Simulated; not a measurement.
Isolated molecules relaxed with PBE0-D4/def2-TZVP; ΔE leaves out vibrations. CBS: MP2 limit from def2 TZ/QZ plus the TZ coupled-cluster correction, frozen cores. Functionals use def2-TZVPP. B3LYP here is the variant with VWN-RPA as its local correlation; programs differ in this. HSE06 is defined as in plane-wave codes. Each species was taken in one conformer, which may not be the lowest.

`CC(F)=C(F)F` + `CNN` → `CNNC` + `FC=C(F)F`  (substitution at a C–C bond)

| level | ΔE (kJ/mol) | difference from CCSD(T)/CBS |
| --- | --- | --- |
| LDA (SPW92) | 50.0 | -1.7 |
| revPBE-D4 | 46.7 | -5.0 |
| BLYP-D4 | 47.2 | -4.5 |
| B97M-V | 54.2 | 2.5 |
| PBE0-D4 | 51.2 | -0.5 |
| B3LYP-D4 | 49.1 | -2.6 |
| r2SCANh-D4 | 52.4 | 0.7 |
| r2SCAN0-D4 | 52.7 | 1.0 |
| HSE06-D4 | 51.3 | -0.4 |
| BHLYP-D4 | 50.7 | -1.0 |
| CAM-B3LYP-D4 | 50.2 | -1.5 |
| ωB97X-V | 50.3 | -1.4 |
| ωB97M-V | 51.6 | -0.1 |
| B2PLYP | 51.4 | -0.3 |
| PBE-QIDH | 52.5 | 0.8 |
| PBE | 51.1 | -0.6 |
| revPBE | 51.5 | -0.2 |
| BLYP | 50.2 | -1.5 |
| r2SCAN | 52.5 | 0.8 |
| B3LYP | 51.2 | -0.5 |
| r2SCANh | 52.8 | 1.1 |
| r2SCAN0 | 53.1 | 1.4 |
| HSE06 | 52.3 | 0.6 |
| BHLYP | 51.9 | 0.2 |
| CAM-B3LYP | 51.2 | -0.5 |
| LC-ωPBE | 52.7 | 1.0 |
| RPA@PBE/def2-TZVPP | 47.8 | -3.9 |
| MP2/def2-SVP | 48.1 | -3.6 |
| CCSD/def2-SVP | 46.6 | -5.1 |
| CCSD(T)/def2-SVP | 46.0 | -5.7 |
| HF/def2-TZVPP | 51.0 | -0.7 |
| MP2/def2-TZVPP | 52.2 | 0.5 |
| SCS-MP2/def2-TZVPP | 50.8 | -0.9 |
| CCSD/def2-TZVPP | 50.8 | -0.9 |
| CCSD(T)/def2-TZVPP | 50.3 | -1.4 |
| HF/def2-QZVPP | 50.9 | -0.8 |
| SCS-MP2/def2-QZVPP | 51.6 | -0.1 |
| HF/CBS(def2) | 50.9 | -0.8 |
| MP2/CBS(def2) | 53.5 | 1.8 |
| CCSD/CBS(def2) | 52.2 | 0.5 |
| CCSD(T)/CBS | 51.7 | 0 |

Q: What do rigid-rotor, harmonic-oscillator terms from PBE0-D4/def2-TZVP frequencies (298.15 K, 1 bar) make of the CCSD(T)/CBS value? (Estimate.)

A: the program gave: ΔZPE = +0.9 kJ/mol, ΔH = +51.4 kJ/mol, ΔS = -8 J/(mol·K), ΔG = +53.9 kJ/mol.

Largest T1 diagnostic among the species: 0.013.

At CCSD(T), def2-SVP lies −5.7 kJ/mol from the extrapolated value and def2-TZVPP −1.4 kJ/mol. Leaving LDA and LC-ωPBE aside and taking each functional with its dispersion term where it has one, the values spread over 7.5 kJ/mol, from revPBE-D4 to B97M-V.

CCSD(T)/CBS has its own doubt, a few kJ/mol and more with outer-core shells, so smaller differences from it don't rank the levels.

Wall times of runs on species here (6 to 12 atoms): revPBE-D4/def2-TZVPP single point (4 runs), 0.85 to 1.7 s each; PBE0-D4/def2-TZVPP single point (4 runs), 1 to 2.9 s each; CAM-B3LYP-D4/def2-TZVPP single point (4 runs), 1.3 to 2.7 s each; r2SCANh-D4/def2-TZVPP single point (4 runs), 1.6 to 4.1 s each; wB97M-V/def2-TZVPP single point (4 runs), 3.5 to 9 s each; PBE0-D4/def2-TZVP vibrational analysis (4 runs), 42 s to 1.9 min each. They ran on 2 to 4 threads of Arm Neoverse V1 or Intel Xeon 6975P-C (where recorded). Some hosts were shared, so the times are rough. The program was a development build.
